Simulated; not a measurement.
How the elastic constant C11 of rock-salt RbCl moves with the method

No measured value is used here.

| level (code) | value (GPa) | cell (Å³/atom) |
|---|---|---|
| LDA | 53.4 | 32.43 |
| PBE | 31.7 | 37.57 |
| PBEsol | ? | 35.00 |
| HSE06 | 34.1 | 36.91 |
| PBE0 | 34.1 | 36.84 |

Fill in the missing entries.


- PBEsol, value (GPa): 38.8

Each level is taken at its own relaxed cell. The program's density-functional and Hartree–Fock values are scalar-relativistic unless marked +SOC, with PAW data made under PBE.
